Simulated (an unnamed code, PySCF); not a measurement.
Species: sum formula HSiO$_{2}$, net charge 0, doublet state. It need not be the lowest isomer of its formula. SMILES: [O][Si]O
Coordinates optimised at B3LYP-D3(BJ)/def2-TZVP (unnamed code):
```
Si
O 1 1.5275
O 1 1.6395 2 124.53
H 3 0.9641 1 118.29 2 -180.00
```
Charge 0, spin multiplicity 2.


Property: enthalpy of formation at 298 K (from the atomisation energy, B3LYP-D3(BJ)/def2-TZVP harmonic zero-point and thermal terms from PySCF, and the atoms' enthalpies of formation in the G2/97 table, which holds older values for B and Si; no spin-orbit terms, and no core term in the frozen-core levels), in kcal/mol. Correlated levels leave the core frozen unless marked. UHF or UKS for open shells. Spin-orbit coupling is left out. Non-relativistic. The coupled-cluster limit lacks core correlation, which all-electron functionals hold. CBS marks a two-point X^-3 extrapolation of the correlation energy; Hartree-Fock from the larger set. The bracket is a focal-point correction in the basis named.

```csv
level,program,enthalpy of formation at 298 K (kcal/mol)
HF/6-31G*,unnamed code,85.3
HF/aug-cc-pV(T+d)Z,unnamed code,64.2
HF/cc-pV(T+d)Z,unnamed code,65.4
PBE-D3(BJ)/def2-TZVPD,unnamed code + dftd3,-88.8
```

**Question.** Predict the RI-MP2/CBS(aug-cc-pV(T+d)Z,aug-cc-pV(Q+d)Z)+[CCSD(T)-MP2]/aug-cc-pV(T+d)Z result (unnamed code).

**Answer.** -76.5 kcal/mol
